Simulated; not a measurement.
# BSiNH+ (singlet): trial inputs and their diagnosis

2 inputs are run for BSiNH+ (singlet) as typed; the log has to tell whether the result can be used and what must change.

Program: an electronic-structure code, Gaussian basis. Level of theory: the settings change from run to run. These are calculated values, not measurements.

22 further runs of the same task are left out: 10 that didn't finish, 12 set aside as unsound or not needed.

**1. The system**

The geometry is a PBE0/def2-TZVP stationary point (not a proven minimum) of the parent state, kept for this charge and spin.

4 atoms, charge 1, spin multiplicity 1.

Atoms are counted from 1 here; the program's logs count them from 0.

Bond lengths: B1–N2 1.259 Å, N2–Si3 1.712 Å, Si3–H4 1.534 Å. Angles: B1–N2–Si3 171.7°, N2–Si3–H4 96.4°.

Coordinates:

| atom | x (Å) | y (Å) | z (Å) |
| --- | --- | --- | --- |
| B1 | 0.00000 | 0.01612 | 1.93105 |
| N2 | 0.00000 | 0.07456 | 0.67329 |
| Si3 | 0.00000 | -0.09385 | -1.03068 |
| H4 | 0.00000 | 1.40619 | -1.34944 |

**2. Try 1**

The input, in.yaml:

```yaml
crystal:
  periodic: [false, false, false]
  atoms:
    - {symbol: B, position_ang: [0.000000, 0.016116, 1.931055]}
    - {symbol: N, position_ang: [0.000000, 0.074561, 0.673291]}
    - {symbol: Si, position_ang: [0.000000, -0.093854, -1.030677]}
    - {symbol: H, position_ang: [0.000000, 1.406192, -1.349441]}
basis:
  gaussian: {orbitals: 6-31G, point_charges: [{charge: 0.50, position_ang: [4.191, 0.943, 0.481]}]}
total_charge: 1
magnetization: {spin_polarized: false}
correlation: {method: mp4, electrons: outside_noble_gas}
```

The run is started by

```sh
$ dft run in.yaml --threads 1 --pin off --events-out ev --progress --plain --max-ram 2393MiB
```

The log of the run:

```text
Error: YAML parse error: error: line 12 column 23: unknown variant `mp4`, expected one of mp2, rpa, ccsd, ccsd_t, bccd, bccd_t, ccsdt, ccsdt_q, ccsdt_q_b, ccsdtq, fci, sc_nevpt2, fic_nevpt4_sd, fic_mrcisd_q, fic_mrcisd_q_relaxed
  --> <input>:12:23
   |
10 | total_charge: 1
11 | magnetization: {spin_polarized: false}
12 | correlation: {method: mp4, electrons: outside_noble_gas}
   |                       ^ unknown variant `mp4`, expected one of mp2, rpa, ccsd, ccsd_t, bccd, bccd_t, ccsdt, ccsdt_q, ccsdt_q_b, ccsdtq, fci, sc_nevpt2, fic_nevpt4_sd, fic_mrcisd_q, fic_mrcisd_q_relaxed
```

It took 0.03 s on 1 thread of Arm Neoverse V1, shared host.

What is wrong: The run was refused. The method's name isn't one that the program knows. Fix: name one from the list in the message.

**3. Try 2**

The input, in.yaml:

```yaml
crystal:
  periodic: [false, false, false]
  atoms:
    - {symbol: B, position_ang: [0.000000, 0.016116, 1.931055]}
    - {symbol: N, position_ang: [0.000000, 0.074561, 0.673291]}
    - {symbol: Si, position_ang: [0.000000, -0.093854, -1.030677]}
    - {symbol: H, position_ang: [0.000000, 1.406192, -1.349441]}
basis:
  gaussian: {orbitals: STO-3G}
total_charge: 1
hamiltonian: {xc: pbe}
correlation: {active_space: {window: {electrons: 2, orbitals: 2}}}
```

Launched as before.

The log of the run:

```text
Error: invalid value for `correlation.active_space`: it starts from restricted Hartree–Fock orbitals; set hamiltonian.xc: hf without magnetization.spin_polarized
```

Wall time 0.03 s (1 thread of Arm Neoverse V1, shared host).

What is wrong: The run was refused. An active space is asked on a functional's orbitals. Cure: start from Hartree-Fock.

**4. Summary**

| try | level | ended | cause | time |
| --- | --- | --- | --- | --- |
| 1 | 'mp4'/6-31G | refused | the method's name isn't one that the program knows | 0.03 s |
| 2 | CASSCF(2,2)/STO-3G | refused | an active space is asked on a functional's orbitals | 0.03 s |

2 refused.
